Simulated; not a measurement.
# Cohesive energy of α-phase Ga: levels of theory against measurement

Reference value: 2.81 eV/atom (measured, 0 K, copied from a table, unchecked, 0 K, 1 atm; zero-point vibration energy not added; as tabulated in Kittel's textbook).

Problem. Which of these levels comes closest to the reference as printed, leaving its uncertainty aside?
A) PBE0
B) PBE
C) LDA
D) r²SCAN

Solution. D, r²SCAN, by the printed values alone. With the margin below, its lead over PBE and PBE0 isn't settled.

```csv
level (code),value (eV/atom),cell (Å³/atom),difference (eV/atom)
LDA,3.44,18.36,+0.63
PBE,2.63,20.29,-0.18
r²SCAN,2.84,19.20,+0.03
PBE0,2.62,19.42,-0.19
```

Nearest, and too close to rank with a margin of 0.10 eV/atom (twice that across the reference) picked here for doubts on the reference and the settings, and for temperature and zero-point motion: r²SCAN (+0.03 eV/atom), PBE (-0.18 eV/atom), PBE0 (-0.19 eV/atom). Farthest off: LDA (+0.63 eV/atom). Within 0.5 eV/atom: PBE, r²SCAN, PBE0. Of the first-principles levels, DFT without exact exchange (PBE, r²SCAN) would do here.

The reference has no zero-point or thermal correction, while the calculations are for a static lattice, so the differences are not the levels' errors alone.  Each level is taken at its own relaxed cell. Cutoffs and k meshes differ between the levels. The program's density-functional and Hartree–Fock values are scalar-relativistic unless marked +SOC, with PAW data made under PBE.

Differences are worked out from the printed values.
